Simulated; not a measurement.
Frontier orbitals of C3H6FN, SMILES `CCC(=N)F`.

Total charge 0; spin multiplicity 1. Geometry: relaxed with PBE0-D4/def2-TZVP. It is one conformer, not always the lowest. Basis def2-TZVPP.

| functional | HOMO (eV) | LUMO (eV) | gap (eV) |
| --- | --- | --- | --- |
| PBE | -6.88 | -0.93 | 5.95 |
| B97M-V | -7.45 | -0.58 | 6.87 |
| PBE0 | -8.52 | 0.17 | 8.69 |
| B3LYP | -8.26 | -0.12 | 8.14 |
| r2SCAN0 | -8.78 | 0.34 | 9.12 |
| CAM-B3LYP | -10.02 | 1.31 | 11.33 |
| ωB97M-V | -10.97 | 2.28 | 13.25 |
| HF | -12.04 | 3.61 | 15.65 |

Against PBE, PBE0 changes HOMO and LUMO by −1.65 and +1.11 eV, ωB97M-V by −4.09 and +3.21 eV. A gap of 5.94 eV thus becomes 13.24 eV for the same molecule, so an orbital gap means little without its functional. A positive LUMO is unbound and depends on the basis.

B3LYP here is the variant with VWN-RPA as its local correlation; programs differ in this.

Wall-clock times of runs on this molecule (11 atoms): PBE0-D4/def2-TZVPP single point, 2.1 s; PBE0-D4/def2-TZVP vibrational analysis, 2 min. They ran on 4 threads of Arm Neoverse V1. The hosts were shared, and the program was a development build.
